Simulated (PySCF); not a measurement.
# C3H7F (1-fluoropropane) at 6 levels

We compute a comparison of 6 runs (B3LYP/STO-3G, B3LYP/3-21G, B3LYP/6-31G, B3LYP/6-31G*, B3LYP/6-31G**, B3LYP/6-311G**) of C3H7F (1-fluoropropane). 

The calculation is run with PySCF 2.14.0.

## Step 1: The structure to begin with

C3H7F has 11 atoms, charge 0, and is taken as a singlet. As SMILES, `CCCF`. Geometry: relaxed at PBE0-D4/def2-TZVP. This is one conformer, not always the lowest.

Bond lengths: C1–C2 1.519 Å, C2–C3 1.507 Å, C3–F4 1.387 Å, C1–H5 1.091 Å, C1–H6 1.092 Å, C1–H7 1.094 Å, C2–H8 1.095 Å, C2–H9 1.096 Å, C3–H10 1.096 Å, C3–H11 1.094 Å. Some angles: C1–C2–C3 113.2°, C2–C3–F4 110.4°, C1–C2–H8 110.4°, C1–C2–H9 110.4°, C3–C2–H8 108.6°, C3–C2–H9 107.4°, C2–C1–H5 110.9°, C2–C1–H6 111.2°, C2–C1–H7 111.1°, C2–C3–H10 111.3°.

## Step 2: A single-point energy at B3LYP/STO-3G (run 1)

File geometry.xyz:

```xyz
11

C     -0.289630     1.245420    -0.153930
C      0.471690    -0.044890    -0.403110
C      0.008430    -1.183980     0.468130
F     -1.317730    -1.489300     0.199580
H     -1.357130     1.107780    -0.334920
H      0.062640     2.044560    -0.809030
H     -0.166470     1.581680     0.879430
H      0.378320    -0.346810    -1.451230
H      1.541500     0.099250    -0.213770
H      0.073180    -0.923890     1.530510
H      0.595200    -2.089830     0.288350
```

File input.py:

```python
from pyscf import gto, dft

molecule = gto.Mole()
molecule.atom = 'geometry.xyz'
molecule.max_memory = 1860
molecule.basis = 'sto-3g'
molecule.verbose = 3
molecule.spin = 0
molecule.build()

mf = dft.RKS(molecule)
mf.xc = 'b3lyp'
mf.grids.level = 4
mf.conv_tol = 1e-10
mf.kernel()
if not mf.converged:
    mf = mf.newton().run(mf.mo_coeff, mf.mo_occ)

e_final = mf.e_tot
print('E = %.10f Eh' % e_final)
```

Run with:

```sh
$ OMP_NUM_THREADS=1 python input.py
```

The log of the run:

```text
converged SCF energy = -215.493188772763
E = -215.4931887728 Eh
```

It took 5.4 s on 1 thread of Arm Neoverse V1, shared host; peak memory 0.23 GiB.

## Step 3: The energy at B3LYP/3-21G (run 2)

File job.py:

```python
# CCCF
from pyscf import gto, dft

mol = gto.M(
    atom='''
C     -0.547321     2.353503    -0.290886
C      0.891365    -0.084830    -0.761767
C      0.015930    -2.237398     0.884637
F     -2.490149    -2.814369     0.377152
H     -2.564604     2.093401    -0.632907
H      0.118372     3.863658    -1.528845
H     -0.314583     2.988942     1.661882
H      0.714921    -0.655376    -2.742427
H      2.913013     0.187555    -0.403967
H      0.138290    -1.745899     2.892245
H      1.124765    -3.949206     0.544903
''',
    verbose=3,
    spin=0,
    max_memory=1860,
    basis='3-21g',
    unit='bohr',
)

mf = dft.RKS(mol, xc='b3lyp')
mf.grids.level = 4
mf.conv_tol = 1e-10
mf.kernel()
if not mf.converged:
    mf = mf.newton().run(mf.mo_coeff, mf.mo_occ)

e_final = mf.e_tot
print('E(%s) = %.9f' % ('B3LYP', e_final))
```

Run with:

```sh
$ OMP_NUM_THREADS=1 python job.py
```

The log of the run:

```text
converged SCF energy = -217.186206368324
E(B3LYP) = -217.186206368
```

It took 7.8 s on 1 thread of Arm Neoverse V1, shared host; peak memory 0.29 GiB.

Runs 3 to 5 aren't shown in full; the table further down has their settings and results.

## Step 4: The energy at B3LYP/6-311G(d,p) (run 6)

File run.py:

```python
# CCCF
from pyscf import gto, dft

mol = gto.M(
    atom='''
C       -0.289630       1.245420      -0.153930
C        0.471690      -0.044890      -0.403110
C        0.008430      -1.183980       0.468130
F       -1.317730      -1.489300       0.199580
H       -1.357130       1.107780      -0.334920
H        0.062640       2.044560      -0.809030
H       -0.166470       1.581680       0.879430
H        0.378320      -0.346810      -1.451230
H        1.541500       0.099250      -0.213770
H        0.073180      -0.923890       1.530510
H        0.595200      -2.089830       0.288350
''',
    basis='6-311g**',
    verbose=3,
    max_memory=1860,
    spin=0,
)

calc0 = dft.RKS(mol)
calc0.xc = 'b3lyp'
calc0.grids.level = 4
calc0.conv_tol = 1e-10
calc0.kernel()
if not calc0.converged:
    calc0 = calc0.newton().run(calc0.mo_coeff, calc0.mo_occ)

energy = calc0.e_tot
print(f'total energy: {energy:.8f} hartree')
```

Run with:

```sh
$ OMP_NUM_THREADS=1 python run.py
```

The log of the run:

```text
converged SCF energy = -218.440622970366
total energy: -218.44062297 hartree
```

Wall time 23 s (1 thread of Arm Neoverse V1, shared host); peak memory 0.6 GiB.

## Step 5: Overview of the runs

| run | level | energy (Eh) | dipole moment (D) | HOMO energy (eV) | LUMO energy (eV) | wall time |
| --- | --- | --- | --- | --- | --- | --- |
| 1 | B3LYP/STO-3G | -215.493189 | 0.97 | -4.60 | 8.55 | 5.4 s |
| 2 | B3LYP/3-21G | -217.186206 | 1.67 | -8.28 | 3.15 | 7.8 s |
| 3 | B3LYP/6-31G | -218.322734 | 1.95 | -8.71 | 2.51 | 8.4 s |
| 4 | B3LYP/6-31G* (spherical functions) | -218.367379 | 1.63 | -8.64 | 2.60 | 13 s |
| 5 | B3LYP/6-31G** (spherical functions) | -218.377163 | 1.63 | -8.64 | 2.59 | 17 s |
| 6 | B3LYP/6-311G** | -218.440623 | 1.78 | -8.93 | 1.16 | 23 s |

## Step 6: Outcome

| quantity | value |
| --- | --- |
| run 6: total energy | -218.44062 Eh |
| run 6: dipole moment | 1.78 D |
| run 6: HOMO energy | -8.93 eV |
| run 6: LUMO energy | 1.16 eV |
| run 6: HOMO–LUMO gap | 10.09 eV |

The dipole moment (its size) runs from 0.97 D (B3LYP/STO-3G) to 1.95 D (B3LYP/6-31G). The HOMO–LUMO gap runs from 10.09 eV (B3LYP/6-311G**) to 13.15 eV (B3LYP/STO-3G). In run 1 the basis is minimal, so the values are rough. All runs together took 74 s, the longest 23 s.
